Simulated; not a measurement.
System: rock-salt ScN. Method: PBEsol-D3(BJ) (plane waves, PAW).

Output (set-up and result lines):

```
Crystal: 2 atoms, lattice volume = 21.743 Å³
Basis set: ecut = 520 eV, 561 PW (Γ), exchange–correlation on 48×48×48 points (8 copies of the dense FFT grid, shifted against one another)
Bands: 12, of which v1, the nominal top of the filled ones, is band 8 counted from 1 (7 counted from 0)
Symmetry: 48 space group operations
Space group: Fm-3m (ITA 225), of the structure as read, at distance tolerance 2.8e-5 Å
k-points: 104 of 2744
Functional: x = pbesol(κ = 0.804, μ = 0.12345679012345678), c = pbesol(β = 0.046)
SCF iter   1: F=—  HF=-2494.709338 eV  |F-HF|=—  |Δ(HF+E_count)|=         —  Δρ=1.37e-2  dr2=4.29e-2
SCF iter   2: F=—  HF=-2494.699464 eV  |F-HF|=—  |Δ(HF+E_count)|=   9.87e-3  Δρ=2.36e-3  dr2=1.47e-3
  ...
SCF iter   5: F=—  HF=-2494.699205 eV  |F-HF|=—  |Δ(HF+E_count)|=   1.29e-6  Δρ=7.00e-6  dr2=3.93e-9
SCF iter   6: F=-2494.699205 eV  HF=-2494.699205 eV  |F-HF|=3.32e-11  |Δ(HF+E_count)|=   3.00e-9  Δρ=4.49e-7  dr2=4.40e-11
SCF 1 converged in 6 iterations: F = -2494.699205 eV  dr2 = 4.40e-11
SCF converged after 6 iterations
Free energy (F): -2494.699205 eV
Internal energy: -2494.699198 eV  (E = F + TS)
E sigma→0 (E₀):  -2494.699202 eV
Fermi energy:    13.039609 eV
--- Forces (eV/Å), atoms counted from 1 ---
  atom   1  Sc    -0.00000000     0.00000000     0.00000000
  atom   2  N      0.00000000     0.00000000     0.00000000
--- Stress (GPa, compression-positive) ---
       -0.009445       0.000000       0.000000
       -0.000000      -0.009445       0.000000
        0.000000      -0.000000      -0.009445
  P = ⅓ Tr σ = -0.0094 GPa (-0.094 kbar)
```

Question: Write an input file that could have produced this run (the log leaves some choices open).

Answer: This is not unique; one that fits is 
Input:
```yaml
crystal:
  lattice:
    - [0.0, 2.215287713, 2.215287713]
    - [2.215287713, 0.0, 2.215287713]
    - [2.215287713, 2.215287713, 0.0]
  atoms:
    - { symbol: Sc, position: [0.0, 0.0, 0.0] }
    - { symbol: N, position: [0.5, 0.5, 0.5] }
basis:
  ecutwfc: 520
  ecutrho_ratio: 4
  xc_grid: 2
kpoints:
  mp_grid: { grid: [14, 14, 14] }
hamiltonian:
  xc: pbesol
  dispersion: d3bj
  pseudopotentials: { kind: paw }
scf:
  occupations: { method: fermi_dirac, width: 0.01 }
  convergence: { dr2_threshold: 0.0000000002 }
output:
  forces: true
  stress: true
  eigenvalues: true
```

The PAW data were made under PBE.

Note: the gap of the solid is closed in this run. Note: the run finds no gap at this volume, although the solid has one.
